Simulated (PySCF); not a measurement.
Here is a job for PySCF.
```python
from pyscf import gto, scf, dft

mol = gto.M(
    atom='''
O    -0.000000   -0.000000   -0.978003
S     0.000000    0.000000    0.489001
''',
    basis='def2-svp',
    charge=2,
    spin=2,
    verbose=5,
)

mf = dft.UKS(mol)
mf.xc = 'pbe0'
mf.kernel()
```

**Question.** What does this run give for the total energy, nuclear repulsion energy?

**Answer.** 
| Quantity | Value |
|---|---|
| total energy | -471.646095 Ha |
| nuclear repulsion energy | 46.1721 Eh |

These values belong to the state on which the SCF converged, which isn't shown to be the lowest.
